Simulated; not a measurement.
input.yaml

```yaml
crystal:
  periodic: [false, false, false]
  atoms:
    - { symbol: B, position_ang: [0.0371, 0.6176, 0.3561] }
    - { symbol: O, position_ang: [-0.139, -1.0825, 0.7183] }
    - { symbol: "N", position_ang: [-0.2109, 0.4391, -0.9382] }
    - { symbol: H, position_ang: [-0.3255, -0.8328, -0.5244] }
    - { symbol: H, position_ang: [0.2797, 1.3404, 1.2232] }
    - { symbol: H, position_ang: [0.7063, -1.4884, 0.9188] }
    - { symbol: H, position_ang: [-0.3478, 1.0065, -1.7538] }
magnetization:
  spin_polarized: true
basis:
  gaussian: { orbitals: def2-SVP }
hamiltonian:
  xc: b3lyp
  dispersion: d4
md:
  timestep: 0.5
  n_steps: 150
  ensemble: nve
  temperature: 1000.0
  initial_velocities: maxwell_boltzmann
  seed: 13205
```

Command:

```bash
$ dft run input.yaml --threads 1 --pin off --max-ram 2048MiB --backend cpu --events-out ev --progress --plain --runs-dir out
```

Hardware: 1 thread of Arm Neoverse V2, on a shared host.

**Question.** Roughly how long does this run take, and how much memory?

**Answer.** 5.8 min, with a peak of 0.13 GiB, for 151 ionic steps.
